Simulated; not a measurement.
The input, for the program:

```yaml
crystal:
  periodic: [false, false, false]
  atoms:
    - {symbol: C, position_ang: [0.000000, -0.130925, 0.036612]}
    - {symbol: H, position_ang: [0.000000, 0.987851, -1.334971]}
    - {symbol: H, position_ang: [0.000000, 0.572269, 0.898705]}
basis:
  gaussian: {orbitals: "6-31++G**"}
correlation: {method: sc_nevpt2, electrons: valence, active_space: {window: {electrons: 2, orbitals: 2}, places: [1, 2]}}
```

```sh
$ dft run in.yaml --threads 1 --pin off --events-out ev --progress --plain --max-ram 2393MiB
```

(1) What does the program do with this input?

## Answers

(1) Refused. The input was made wrong on purpose (two definitions of the active space), so the run isn't a sound calculation of what was asked.
```
Error: invalid value for `correlation.active_space`: name one of window, places and ras
```

Run time: the run behind this (3 atoms in its input) lasted 0.03 s of wall time on one thread of Arm Neoverse V2. The host was shared, and the program was a development build.
